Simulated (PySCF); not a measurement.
Ligands exchanged one at a time, C F-H. Isolated molecules, 0 K electronic values unless said otherwise. Strings in code marks are SMILES.

Level of theory: PBE-D3(BJ)/def2-TZVP // B3LYP-D3(BJ)/def2-TZVP in PySCF. Delta-SCF ions had no search for a lower state. Excitations are Tamm–Dancoff values on a coarser integration grid. The basis has no diffuse functions, so Rydberg states are missing or too high.

```csv
species,T1 excitation (TDA) (eV),vertical ionisation energy (Delta-SCF) (eV),HOMO (eV)
0 of 4 F replaced by H,–,–,-10.33
1 of 4 F replaced by H,10.07,?,?
2 of 4 F replaced by H (`FCF`),8.66,12.39,-8.08
3 of 4 F replaced by H (`FC`),8.47,12.65,-7.95
```

Question: Fill in the missing entries.

Answer: 
- 1 of 4 F replaced by H, vertical ionisation energy (Delta-SCF) (eV): 13.68
- 1 of 4 F replaced by H, HOMO (eV): -9.46
